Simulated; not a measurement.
Input file:

```yaml
crystal:
  periodic: [false, false, false]
  atoms:
    - {symbol: W, position_ang: [0.000000, 0.000000, 0.000000]}
    - {symbol: O, position_ang: [0.000000, 0.000000, 1.994600]}
basis:
  gaussian: {orbitals: def2-TZVPP}
magnetization: {spin_polarized: false, initial_magnetization: 8}
correlation: {method: ccsdt_q, electrons: outside_noble_gas}
```

```sh
$ dft run in.yaml --threads 2 --pin off --events-out ev --progress --plain --max-ram 24576MiB --backend cuda --devices 0, --max-vram 18GiB
```

The program prints:

```
1050 factors; integrals over basis functions are off by at most 2.5e-7 eV
mean field evaluation 1: about -3836.7140 eV, gradient 2.2e1 eV
mean field evaluation 2: about -3836.7332 eV, gradient 2.2e1 eV
mean field evaluation 4: about -3838.9950 eV, gradient 2.2e0 eV
mean field evaluation 8: about -3839.0230 eV, gradient 2.4e-1 eV
mean field evaluation 16: about -3839.0241 eV, gradient 1.1e-6 eV
mean field evaluation 32: about -3838.4110 eV, gradient 1.9e-6 eV
mean field evaluation 64: about -3838.6424 eV, gradient 6.2e0 eV
mean field evaluation 96: about -3838.4108 eV, gradient 1.2e-1 eV
mean field evaluation 128: about -3838.0893 eV, gradient 4.2e-4 eV
mean field evaluation 160: about -3837.0674 eV, gradient 2.8e-2 eV
...
cycle  13  -7.11515692 eV  change   -2.8e-5 eV  update   6.7e-5
cycle  14  -7.11519357 eV  change   -3.7e-5 eV  update   4.7e-5
cycle  15  -7.11520098 eV  change   -7.4e-6 eV  update   3.1e-5
cycle  16  -7.11518823 eV  change    1.3e-5 eV  update   1.9e-5
cycle  17  -7.11518039 eV  change    7.8e-6 eV  update   1.1e-5
cycle  18  -7.11517451 eV  change    5.9e-6 eV  update   6.9e-6
cycle  19  -7.11517377 eV  change    7.4e-7 eV  update   4.1e-6
cycle  20  -7.11517554 eV  change   -1.8e-6 eV  update   2.5e-6
cycle  21  -7.11517634 eV  change   -8.0e-7 eV  update   1.6e-6
cycle  22  -7.11517667 eV  change   -3.3e-7 eV  update   1.1e-6
perturbative correction -0.00398423 eV, -0.0001464176 hartree
Total energy: -3846.14327048 eV, -141.3431581808 hartree
```

Ran on 2 threads of AMD EPYC 7R13 with a shared H100 80 GB, shared host: 67 s wall, 1.1 GiB peak host memory.
